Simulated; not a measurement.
Born–Oppenheimer molecular dynamics of H4OSi (6 atoms, charge 0, multiplicity 1). It starts at the highest image of a converged band. Of that band: Beside the main top the profile has a ripple of under 15 meV (maxima at images 1, 5), which may be a very shallow well or noise. Neighbouring images differ by up to 2.2 eV, so the band resolves the path poorly. A vibrational analysis at the climbing image gives one clearly imaginary mode, 2115i cm⁻¹: a first-order saddle point.

These are results of an electronic-structure code, RHF/def2-TZVP, not measurements.

```yaml
ensemble: NVE (velocity Verlet)
time_step: 0.5 fs
steps_asked: 200
starting_velocities_drawn_for: 300 K
seed: 3663
```

Frames 0.5 fs apart, positions in Å.

Velocities at 10.0 fs (Å/ps):

```
Si 0.45 0.45 0.22
O 0.48 -0.31 0.03
H -3.76 -1.24 1.22
H -26.72 2.96 -11.73
H 6.88 -0.70 -1.89
H 3.46 -8.56 5.88
```

```xyz
6
Properties=species:S:1:pos:R:3 time_fs=10.0 energy_less_start_eV=0.100 T=108
Si 0.160 0.047 -0.315
O 0.715 0.162 1.444
H 0.396 -0.612 1.912
H 1.494 -0.071 0.513
H -0.779 1.145 -0.597
H -0.828 -1.107 -0.370
6
Properties=species:S:1:pos:R:3 time_fs=10.5 energy_less_start_eV=0.109 T=90
Si 0.161 0.047 -0.315
O 0.715 0.162 1.444
H 0.394 -0.612 1.913
H 1.481 -0.069 0.507
H -0.775 1.145 -0.598
H -0.826 -1.111 -0.366
6
Properties=species:S:1:pos:R:3 time_fs=11.0 energy_less_start_eV=0.116 T=76
Si 0.161 0.047 -0.314
O 0.715 0.162 1.444
H 0.394 -0.611 1.913
H 1.471 -0.068 0.501
H -0.772 1.146 -0.599
H -0.822 -1.115 -0.363
6
Properties=species:S:1:pos:R:3 time_fs=11.5 energy_less_start_eV=0.119 T=71
Si 0.161 0.047 -0.314
O 0.715 0.161 1.444
H 0.395 -0.608 1.914
H 1.464 -0.068 0.495
H -0.767 1.148 -0.599
H -0.817 -1.117 -0.358
6
Properties=species:S:1:pos:R:3 time_fs=12.0 energy_less_start_eV=0.117 T=75
Si 0.161 0.047 -0.315
O 0.715 0.161 1.445
H 0.396 -0.604 1.915
H 1.459 -0.067 0.488
H -0.763 1.151 -0.600
H -0.810 -1.119 -0.354
6
Properties=species:S:1:pos:R:3 time_fs=12.5 energy_less_start_eV=0.109 T=91
Si 0.160 0.047 -0.315
O 0.714 0.160 1.445
H 0.398 -0.600 1.917
H 1.458 -0.067 0.482
H -0.759 1.155 -0.600
H -0.803 -1.120 -0.349
6
Properties=species:S:1:pos:R:3 time_fs=13.0 energy_less_start_eV=0.094 T=120
Si 0.160 0.047 -0.315
O 0.714 0.160 1.445
H 0.401 -0.595 1.919
H 1.460 -0.068 0.474
H -0.754 1.160 -0.600
H -0.794 -1.121 -0.344
6
Properties=species:S:1:pos:R:3 time_fs=13.5 energy_less_start_eV=0.073 T=161
Si 0.160 0.047 -0.315
O 0.713 0.159 1.446
H 0.404 -0.591 1.923
H 1.466 -0.069 0.466
H -0.750 1.165 -0.600
H -0.785 -1.121 -0.338
6
Properties=species:S:1:pos:R:3 time_fs=14.0 energy_less_start_eV=0.044 T=216
Si 0.159 0.047 -0.315
O 0.712 0.159 1.446
H 0.408 -0.587 1.927
H 1.476 -0.071 0.457
H -0.745 1.172 -0.600
H -0.774 -1.121 -0.332
6
Properties=species:S:1:pos:R:3 time_fs=14.5 energy_less_start_eV=0.009 T=284
Si 0.159 0.047 -0.315
O 0.711 0.158 1.446
H 0.411 -0.584 1.933
H 1.489 -0.073 0.445
H -0.740 1.179 -0.601
H -0.763 -1.120 -0.327
6
Properties=species:S:1:pos:R:3 time_fs=15.0 energy_less_start_eV=-0.034 T=368
Si 0.158 0.047 -0.315
O 0.709 0.158 1.446
H 0.414 -0.582 1.941
H 1.504 -0.075 0.431
H -0.734 1.186 -0.601
H -0.752 -1.120 -0.321
6
Properties=species:S:1:pos:R:3 time_fs=15.5 energy_less_start_eV=-0.087 T=470
Si 0.158 0.047 -0.315
O 0.708 0.158 1.447
H 0.416 -0.580 1.950
H 1.523 -0.078 0.414
H -0.729 1.194 -0.601
H -0.741 -1.119 -0.316
```

Of the whole run (100 fs, mean temperature of the second half 4548 K): The conserved energy stayed within 1.8 meV per atom of its start (net change -0.16 meV per atom), so the integration is sound. The system heated up, since it started high on the potential surface and ran downhill. A run of 0.1 ps of so small a system gives no equilibrium averages. The orbitals stay closed-shell, which can raise the energy where a bond breaks towards radicals; this wasn't checked here.

The run took 66 s on 2 threads of Arm Neoverse V1, on a shared host, peak memory 0.12 GiB.
